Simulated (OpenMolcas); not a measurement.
# NH+ (SMILES [NH+]): a chain of runs

Wanted: a single-point energy (UHF/6-31G**), then the energy (CASSCF(3,3)/6-31G**), then the energy (CASPT2(3,3)/6-31G**), then a single-point energy (SC-NEVPT2(3,3)/6-31G**), then a single-point energy (MRCI(3,3)/6-31G**) of NH+. 

The calculation is run with OpenMolcas 26.06.

### Step 1. The molecule

NH+: 2 atoms, total charge +1, spin state doublet. SMILES: `[NH+]`. The N1–H2 distance was set to 2.185 Å, away from the relaxed value.

### Step 2. The energy at UHF/6-31G(d,p) (spherical functions) (run 1)

Input file mol.xyz:

```xyz
2

N      0.000000     0.000000    -1.092650
H      0.000000     0.000000     1.092650
```

Input file step1.inp:

```
>>> EXPORT MOLCAS_PRINT=2

&GATEWAY
 BasLib = $CurrDir
 Coord = mol.xyz
 Basis = 6-31Gss
 Group = NoSym

&SEWARD

&SCF
 UHF
 Charge = 1
 Spin = 2
 Scramble = 0.25
 PrOrbitals = 1 1
```

The basis set 6-31G** is read from a file made from the Basis Set Exchange's data (not shown).

Launch:

```console
$ export MOLCAS_MEM=1860
$ pymolcas step1.inp > step1.log
```

The log of the run, cut to the lines that bear on the results:

```text
--- Start Module: gateway ---
[...]
--- Stop Module: gateway /rc=_RC_ALL_IS_WELL_ ---
[...]
--- Start Module: seward ---
[...]
      Basis functions           19
--- Stop Module: seward /rc=_RC_ALL_IS_WELL_ ---
--- Start Module: scf ---
[...]
       Convergence after  48 Iterations
[...]
::    Total SCF energy                                -54.3916811716
[...]
      Total spin, S                                     0.9229218236
[...]
      Total electronic charge=    7.000000
      Total            charge=    1.000000
[...]
      Dipole Moment (debye):
      Origin of the operator (angstrom)=    0.0000    0.0000   -0.9459
                   X=  3.6268E-06               Y=  7.7771E-06               Z=  2.4458E+00           Total=  2.4458E+00
      Center of Charge (angstrom)
[...]
--- Stop Module: scf /rc=_RC_ALL_IS_WELL_ ---
[...]
```

It took 5.1 s on 1 thread of Arm Neoverse V2, shared host; peak memory 0.37 GiB.

### Step 3. The energy at CASSCF(3,3)/6-31G(d,p) (spherical functions) (run 2)

mol.xyz is that of step 2.

Input file step2.input:

```
&GATEWAY
  BasLib
  $CurrDir
  Coord
  mol.xyz
  Basis
  6-31Gss
  Group
  NoSym

&SEWARD

&RASSCF
  FileOrb
  $CurrDir/step1.UnaOrb
  Spin
  2
  Nactel
  3 0 0
  Inactive
  2
  Ras2
  3
  OrbListing
  Nothing
  OrbAppear
  Compact
```

The basis set 6-31G** is read from a file made from the Basis Set Exchange's data (not shown).

Launch:

```console
$ export MOLCAS_MEM=1860
$ pymolcas step2.input > step2.log
```

The log of the run, cut to the lines that bear on the results:

```text
--- Start Module: gateway ---
[...]
--- Stop Module: gateway /rc=_RC_ALL_IS_WELL_ ---
--- Start Module: seward ---
[...]
      Basis functions           19
--- Stop Module: seward /rc=_RC_ALL_IS_WELL_ ---
--- Start Module: rasscf ---
[...]
      Number of active orbitals                  3
[...]
      Spin quantum number                      0.5
[...]
      Active orbitals                            3
[...]
      Number of CSFs                             8
[...]
      Number of root(s) required                 1
[...]
      Convergence after  9 iterations
[...]
      printout of CI-coefficients larger than  0.05 for root  1
      energy=     -54.376107
      conf/sym  111     Coeff  Weight
             1  2u0   0.61239 0.37502
             4  udu   0.43301 0.18750
             6  uud   0.25000 0.06250
             8  0u2   0.61235 0.37498
      Natural orbitals and occupation numbers for root  1
      sym 1:   1.000048   1.000000   0.999952
      ************************************************************************************************************************
      *                                                    Final results                                                     *
[...]
::    RASSCF root number  1 Total energy:    -54.37610685
[...]
      Total electronic charge=    7.000000
      Total            charge=    1.000000
[...]
      Dipole Moment (debye):
      Origin of the operator (angstrom)=    0.0000    0.0000   -0.9459
                   X= -5.0759E-06               Y=  7.3630E-07               Z=  1.0574E+00           Total=  1.0574E+00
      Center of Charge (angstrom)
[...]
--- Stop Module: rasscf /rc=_RC_ALL_IS_WELL_ ---
[...]
```

It took 2.4 s on 1 thread of Arm Neoverse V2, shared host; peak memory 0.36 GiB.

### Step 4. The energy at CASPT2(3,3)/6-31G(d,p) (spherical functions) (run 3)

mol.xyz is that of step 3.

Input file step3.inp:

```
* HN CASPT2

&GATEWAY
  BasLib=$CurrDir
  Coord=mol.xyz
  Basis=6-31Gss
  Group=NoSym

&SEWARD

&RASSCF
  FileOrb=$CurrDir/step2.RasOrb
  Spin=2
  Nactel=3 0 0
  Inactive=2
  Ras2=3
  OrbListing=Nothing
  OrbAppear=Compact

&CASPT2
  Imaginary=0.1
  Frozen=1
```

The basis set 6-31G** is read from a file made from the Basis Set Exchange's data (not shown).

Launch:

```console
$ export MOLCAS_MEM=1860
$ pymolcas step3.inp > step3.log
```

The log of the run, cut to the lines that bear on the results:

```text
--- Start Module: gateway ---
[...]
--- Stop Module: gateway /rc=_RC_ALL_IS_WELL_ ---
[...]
      Basis functions           19
[...]
--- Start Module: rasscf ---
[...]
      Number of active orbitals                  3
[...]
      Spin quantum number                      0.5
[...]
      Active orbitals                            3
[...]
      Number of CSFs                             8
[...]
      Number of root(s) required                 1
[...]
      Convergence after  4 iterations
[...]
      printout of CI-coefficients larger than  0.05 for root  1
      energy=     -54.376107
      conf/sym  111     Coeff  Weight
             1  2u0   0.61239 0.37503
             4  udu   0.43301 0.18750
             6  uud   0.25000 0.06250
             8  0u2   0.61235 0.37497
      Natural orbitals and occupation numbers for root  1
      sym 1:   1.000053   1.000000   0.999947
      ************************************************************************************************************************
      *                                                    Final results                                                     *
[...]
::    RASSCF root number  1 Total energy:    -54.37610685
[...]
      Total electronic charge=    7.000000
      Total            charge=    1.000000
[...]
      Dipole Moment (debye):
      Origin of the operator (angstrom)=    0.0000    0.0000   -0.9459
                   X= -4.9000E-06               Y=  3.0842E-07               Z=  1.0574E+00           Total=  1.0574E+00
      Center of Charge (angstrom)
[...]
--- Stop Module: rasscf /rc=_RC_ALL_IS_WELL_ ---
--- Start Module: caspt2 ---
[...]
 ###    WARNING: User changed nr of frozen orbitals.                         ###
 ###############################################################################
[...]
      E2 (Variational):          -0.0682725424
      Total energy:             -54.4443793918
[...]
      Reference weight:           0.97663
[...]
::    CASPT2 Root  1     Total energy:    -54.44437939
[...]
--- Stop Module: caspt2 /rc=_RC_ALL_IS_WELL_ ---
[...]
```

Run time: 2.4 s. Hardware: 1 thread of Arm Neoverse V2, shared host; peak memory 0.37 GiB.

### Step 5. The energy at SC-NEVPT2(3,3)/6-31G(d,p) (spherical functions) (run 4)

mol.xyz is that of step 4.

Input file step4.inp:

```
* HN NEVPT2

&gateway
 baslib=$CurrDir
 coord=mol.xyz
 basis=6-31Gss
 group=NoSym

&seward

&rasscf
 fileorb=$CurrDir/step2.RasOrb
 spin=2
 nactel=3 0 0
 inactive=2
 ras2=3
 orblisting=Nothing
 orbappear=Compact

&caspt2
 sc-nevpt2
 frozen=1
```

The basis set 6-31G** is read from a file made from the Basis Set Exchange's data (not shown).

Launch:

```console
$ export MOLCAS_MEM=1860
$ pymolcas step4.inp > step4.log
```

The log of the run, cut to the lines that bear on the results:

```text
--- Start Module: gateway ---
[...]
--- Stop Module: gateway /rc=_RC_ALL_IS_WELL_ ---
[...]
      Basis functions           19
[...]
--- Start Module: rasscf ---
[...]
      Number of active orbitals                  3
[...]
      Spin quantum number                      0.5
[...]
      Active orbitals                            3
[...]
      Number of CSFs                             8
[...]
      Number of root(s) required                 1
[...]
      Convergence after  4 iterations
[...]
      printout of CI-coefficients larger than  0.05 for root  1
      energy=     -54.376107
      conf/sym  111     Coeff  Weight
             1  2u0   0.61239 0.37503
             4  udu   0.43301 0.18750
             6  uud   0.25000 0.06250
             8  0u2   0.61235 0.37497
      Natural orbitals and occupation numbers for root  1
      sym 1:   1.000053   1.000000   0.999947
      ************************************************************************************************************************
      *                                                    Final results                                                     *
[...]
::    RASSCF root number  1 Total energy:    -54.37610685
[...]
      Total electronic charge=    7.000000
      Total            charge=    1.000000
[...]
      Dipole Moment (debye):
      Origin of the operator (angstrom)=    0.0000    0.0000   -0.9459
                   X= -4.9000E-06               Y=  3.0842E-07               Z=  1.0574E+00           Total=  1.0574E+00
      Center of Charge (angstrom)
[...]
--- Stop Module: rasscf /rc=_RC_ALL_IS_WELL_ ---
--- Start Module: caspt2 ---
[...]
 ###    WARNING: User changed nr of frozen orbitals.                         ###
 ###############################################################################
[...]
      E2 (Variational):          -0.0656975404
[...]
      E2 (Variational):          -0.0656964054
      Total energy:             -54.4418032548
[...]
      Reference weight:           0.97917
[...]
::    SC-NEVPT2 Root  1     Total energy:    -54.44180325
[...]
--- Stop Module: caspt2 /rc=_RC_ALL_IS_WELL_ ---
[...]
```

Wall time 2.1 s (1 thread of Arm Neoverse V2, shared host); peak memory 0.37 GiB.

### Step 6. The energy at MRCI(3,3)/6-31G(d,p) (spherical functions) (run 5)

mol.xyz is that of step 5.

Input file step5.inp:

```
&GATEWAY
  BasLib=$CurrDir
  Coord=mol.xyz
  Basis=6-31Gss
  Group=NoSym

&SEWARD

&RASSCF
  FileOrb=$CurrDir/step2.RasOrb
  Spin=2
  Nactel=3 0 0
  Inactive=2
  Ras2=3
  OrbListing=Nothing
  OrbAppear=Compact

&MOTRA
  LumOrb
  Frozen=1

&GUGA
  Electrons=5
  Spin=2
  Inactive=1
  Active=3
  CIAll=1

&MRCI
  SDCI
```

The basis set 6-31G** is read from a file made from the Basis Set Exchange's data (not shown).

Launch:

```console
$ export MOLCAS_MEM=1860
$ pymolcas step5.inp > step5.log
```

The log of the run, cut to the lines that bear on the results:

```text
--- Start Module: gateway ---
[...]
--- Stop Module: gateway /rc=_RC_ALL_IS_WELL_ ---
[...]
      Basis functions           19
[...]
      Number of active orbitals                  3
[...]
      Spin quantum number                      0.5
[...]
      Active orbitals                            3
[...]
      Number of CSFs                             8
[...]
      Number of root(s) required                 1
[...]
      Convergence after  4 iterations
[...]
      printout of CI-coefficients larger than  0.05 for root  1
      energy=     -54.376107
      conf/sym  111     Coeff  Weight
             1  2u0   0.61239 0.37503
             4  udu   0.43301 0.18750
             6  uud   0.25000 0.06250
             8  0u2   0.61235 0.37497
      Natural orbitals and occupation numbers for root  1
      sym 1:   1.000053   1.000000   0.999947
      ************************************************************************************************************************
      *                                                    Final results                                                     *
[...]
::    RASSCF root number  1 Total energy:    -54.37610685
[...]
      Dipole Moment (debye):
      Origin of the operator (angstrom)=    0.0000    0.0000   -0.9459
                   X= -4.9000E-06               Y=  3.0842E-07               Z=  1.0574E+00           Total=  1.0574E+00
      Center of Charge (angstrom)
[...]
      *** WARNING: Default frozen orbitals is overwritten by user input.
      *** Default values:   1
[...]
--- Start Module: guga ---
[...]
--- Stop Module: guga /rc=_RC_ALL_IS_WELL_ ---
--- Start Module: mrci ---
[...]
       (But an ACPF correction will be computed)
       USE THE DEFAULT ACPF G-VALUE GFAC=  0.40000000000000002
[...]
                      CI ENERGY:   -54.46362773
[...]
                ACPF CORRECTION:    -0.00274352
[...]
      Total electronic charge=    7.000000
      Total            charge=    1.000000
[...]
     ACPF CORRECTION:     -0.00274352
[...]
  CI State   1     Total energy:    -54.46362773     QDav:     -0.00467013     QACPF:     -0.00274352
[...]
--- Stop Module: mrci /rc=_RC_ALL_IS_WELL_ ---
[...]
```

Wall time 2.4 s (1 thread of Arm Neoverse V2, shared host); peak memory 0.37 GiB.

### Step 7. Results

```
                                              quantity         value
                      run 1, UHF/6-31G**: total energy  -54.39168 Eh
run 1, UHF/6-31G**: HOMO energy (highest over α and β)     -21.15 eV
 run 1, UHF/6-31G**: LUMO energy (lowest over α and β)     -10.39 eV
                              run 1, UHF/6-31G**: ⟨S²⟩         1.775
              run 2, CASSCF(3,3)/6-31G**: total energy  -54.37611 Eh
              run 3, CASPT2(3,3)/6-31G**: total energy  -54.44438 Eh
           run 4, SC-NEVPT2(3,3)/6-31G**: total energy  -54.44180 Eh
                run 5, MRCI(3,3)/6-31G**: total energy  -54.46363 Eh
```

What this shows: ⟨S²⟩ (run 1, UHF/6-31G**) is 1.77 where a pure doublet has 0.75: the reference is spin-contaminated.
